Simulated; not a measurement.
**[AlH4]− (SMILES [AlH4-]) at 6 levels**

Wanted: a comparison of 6 runs (PBE0/6-31G, UB3LYP/3-21G, r2SCAN0/6-31G, CCSDT/6-31G, CCSDTQ/3-21G, CCSD/3-21G) of [AlH4]−. 

Program for the calculation: unnamed code.

2 further runs of the same task are left out: 2 set aside as unsound or not needed.

### Step 1. The system as given

[AlH4]− has 5 atoms, charge -1, and is taken as a singlet. SMILES: `[AlH4-]`. The H2–Al1 distance was set to 4.069 Å, away from the relaxed value. At this shape a bond of the SMILES string is far longer than usual.

Bond lengths: Al1–H3 1.628 Å, Al1–H4 1.628 Å, Al1–H5 1.627 Å. Angles: H3–Al1–H4 109.5°, H3–Al1–H5 109.4°, H4–Al1–H5 109.6°.

### Step 2. A single-point energy at PBE0/6-31G (run 1)

The input, run.yaml:

```yaml
crystal:
  periodic: [false, false, false]
  atoms:
    - {symbol: Al, position_ang: [-2.165335, 0.756562, -0.837323]}
    - {symbol: H, position_ang: [1.443510, -0.504270, 0.556410]}
    - {symbol: H, position_ang: [-3.348285, 0.152002, 0.102887]}
    - {symbol: H, position_ang: [-2.369155, 0.239372, -2.366953]}
    - {symbol: H, position_ang: [-2.221985, 2.382352, -0.799993]}
basis:
  gaussian:
    orbitals: 6-31G
total_charge: -1
hamiltonian:
  xc: {name: PBE0}
accuracy: high
```

Run with:

```bash
$ dft run run.yaml --threads 1 --pin off --max-ram 2610MiB --events-out events.jsonl --progress --plain --runs-dir runs
```

The program printed:

```text
Warning: RAYON_NUM_THREADS=1 ignored (pool sized by the plan → 1); use --threads N
Functional definition: PBE0
  name "PBE0"
  parameter a = 0.25
  parameter kappa = 0.804
  parameter beta = 0.06672455060314922
  exchange = (1 - a)*pbe_x(kappa = kappa, mu = beta*pi^2/3) + a*exact_x
  correlation = pbe_c(beta = beta)
467 factors; integrals over basis functions are off by at most 4.8e-9 eV
mean field evaluation 1: about -6652.3463 eV, gradient 1.5e1 eV
mean field evaluation 2: about -6639.6210 eV, gradient 2.4e1 eV
mean field evaluation 4: about -6654.6037 eV, gradient 1.8e0 eV
mean field evaluation 8: about -6654.6297 eV, gradient 1.1e-1 eV
mean field evaluation 16: about -6654.6247 eV, gradient 2.6e-5 eV
mean field -6654.62472120 eV, -244.5529478373 hartree, gradient 5.1e-8 eV, S^2 0.000000; 0 other end points of the search recorded, 0 dependent functions left out
reference -6654.62472420 eV, -244.5529479479 hartree; 9, 9 occupied and 12, 12 virtual orbitals, 467 factors
Total energy: -6654.62472420 eV, -244.5529479479 hartree
```

Wall time 1.1 s (1 thread of Arm Neoverse V1, shared host).

### Step 3. A single-point energy at UB3LYP/3-21G (run 2)

The input, molecule.yaml:

```yaml
crystal:
  periodic: [false, false, false]
  atoms:
    - {symbol: Al, position_ang: [-2.165335, 0.756562, -0.837323]}
    - {symbol: H, position_ang: [1.443510, -0.504270, 0.556410]}
    - {symbol: H, position_ang: [-3.348285, 0.152002, 0.102887]}
    - {symbol: H, position_ang: [-2.369155, 0.239372, -2.366953]}
    - {symbol: H, position_ang: [-2.221985, 2.382352, -0.799993]}
basis:
  gaussian: {orbitals: 3-21G.json}
total_charge: -1
magnetization: {spin_polarized: true, initial_magnetization: 0}
hamiltonian: {xc: {name: B3LYP}}
accuracy: high
```

The basis set 3-21G is read from a file made from the Basis Set Exchange's data (not shown).

Run with:

```bash
$ dft run molecule.yaml --threads 1 --pin off --max-ram 2610MiB --events-out events.jsonl --progress --plain --runs-dir runs
```

The program printed:

```text
Warning: RAYON_NUM_THREADS=1 ignored (pool sized by the plan → 1); use --threads N
Functional definition: B3LYP
  name "B3LYP"
  parameter a0 = 0.2
  parameter ax = 0.72
  parameter ac = 0.81
  exchange = (1 - a0 - ax)*slater_x + ax*b88_x + a0*exact_x
  correlation = (1 - ac)*vwn_rpa_c + ac*lyp_c
408 factors; integrals over basis functions are off by at most 3.9e-9 eV
mean field evaluation 1: about -6620.0546 eV, gradient 1.1e1 eV
mean field evaluation 2: about -6606.9898 eV, gradient 1.8e1 eV
mean field evaluation 4: about -6622.6671 eV, gradient 1.5e0 eV
mean field evaluation 8: about -6622.6952 eV, gradient 9.4e-2 eV
mean field evaluation 16: about -6622.6905 eV, gradient 3.9e-5 eV
mean field evaluation 32: about -6622.9410 eV, gradient 4.5e-5 eV
mean field -6622.94102651 eV, -243.3885935334 hartree, gradient 2.4e-8 eV, S^2 0.552047; 3 other end points of the search recorded, 0 dependent functions left out
reference -6622.94106629 eV, -243.3885949954 hartree; 9, 9 occupied and 12, 12 virtual orbitals, 408 factors
Total energy: -6622.94106629 eV, -243.3885949954 hartree
```

Wall time 3.9 s (1 thread of Arm Neoverse V1, shared host); peak memory 0.12 GiB.

Runs 3 to 5 aren't shown in full; the table further down has their settings and results.

### Step 4. The energy at CCSD/3-21G (run 6)

The input, input.yaml:

```yaml
crystal:
  periodic: [false, false, false]
  atoms:
    - {symbol: Al, position_ang: [-2.165335, 0.756562, -0.837323]}
    - {symbol: H, position_ang: [1.443510, -0.504270, 0.556410]}
    - {symbol: H, position_ang: [-3.348285, 0.152002, 0.102887]}
    - {symbol: H, position_ang: [-2.369155, 0.239372, -2.366953]}
    - {symbol: H, position_ang: [-2.221985, 2.382352, -0.799993]}
basis:
  gaussian: {orbitals: 3-21G.json}
total_charge: -1
correlation: {method: ccsd, frozen_orbitals: {Al: 5, H: 0}}
accuracy: high
scf: {omitted_lower_state_checks: [cluster_reference, increment]}
```

The basis set 3-21G is read from a file made from the Basis Set Exchange's data (not shown).

Run with:

```bash
$ dft run input.yaml --threads 1 --pin off --max-ram 2610MiB --events-out events.jsonl --progress --plain --runs-dir runs
```

The program printed:

```text
Warning: RAYON_NUM_THREADS=1 ignored (pool sized by the plan → 1); use --threads N
[... 11 lines left out ...]
5 core orbitals not correlated: weight in the atoms' cores, before any rotation towards them, 1.000 or more for the frozen orbitals, at most 0.000 for the correlated occupied ones
[... 28 lines left out ...]
WARN: these amplitudes may be one of several solutions (largest doubles amplitude 0.58, level shift 0.51 eV)
Total energy: -6607.94913315 eV, -242.8376516144 hartree
Checks for a lower state left out: cluster_reference, increment
```

Run time: 0.18 s. Hardware: 1 thread of Arm Neoverse V1, shared host.

### Step 5. Overview of the runs

```tsv
run	level	frozen core orbitals	energy (Eh)	wall time
1	PBE0/6-31G	–	-244.552948	1.1 s
2	UB3LYP/3-21G	–	-243.388595	3.9 s
3	r2SCAN0/6-31G	–	-244.636340	2.3 s
4	CCSDT/6-31G	5	-244.153981	0.46 s
5	CCSDTQ/3-21G	5	-242.842525	6.3 s
6	CCSD/3-21G	5	-242.837652	0.18 s
```

### Step 6. Results

| quantity | value |
| --- | --- |
| run 6: total energy | -242.83765 Eh |
| run 6: correlation energy (5 core orbitals frozen) | -111.3 mEh |
| run 6: T1 diagnostic | 0.124 |

In words: Totals of different functionals can't be ranked against each other. In run 6 the T1 diagnostic is large, so a single reference may not serve. In runs 4, 5, 6 the log says that unrestricted orbitals would lower the reference, so the values rest on an unstable closed-shell determinant (other closed-shell runs at this shape may share the fault). Spin contamination of the reference: run 2 ⟨S²⟩ = 0.55. All runs together took 14 s, the longest 6.3 s.
